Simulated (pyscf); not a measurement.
F–W(F)(=S)=S + hydrogen (H₂) → F–W(F)(SH)–SH [singlet], an addition of H₂ to the two sulfurs of S=W=S, one H to each (singlet surface; H–H broken, H–S, H–S formed). Optimised with ωB97X-D3(BJ)/def2-SVP in PySCF. Energies in kcal/mol from the separated reactants.

Small-basis levels: PySCF, no dispersion term, spherical d functions. 

Task: In single points MP2/6-31G*+LANL2DZ puts the saddle at 46.2 kcal/mol and the reaction energy at +51.3 kcal/mol. Should these be trusted to within a few kcal/mol? Compare with ωB97M-D3(BJ)/def2-TZVP.

Result: ωB97M-D3(BJ)/def2-TZVP gives ΔE‡ = 21.0 kcal/mol and ΔE = +7.4 kcal/mol. MP2/6-31G*+LANL2DZ lies 25.2 kcal/mol over it in the barrier and 43.9 kcal/mol over it in the reaction energy, so on this step it does not hold to within 3.0 kcal/mol. At MP2/6-31G*+LANL2DZ this geometry lies under one side, so its ΔE‡ may be no barrier of that level. ωB97M-D3(BJ)/def2-TZVP has limits of its own. The product holds d² W(IV), and both reaction energies are for its closed-shell singlet; its triplet isn't compared here and may lie lower. This is the saddle that the search found; another between the same sides may lie lower. In the def2 sets elements past Kr carry core potentials, without spin-orbit coupling.
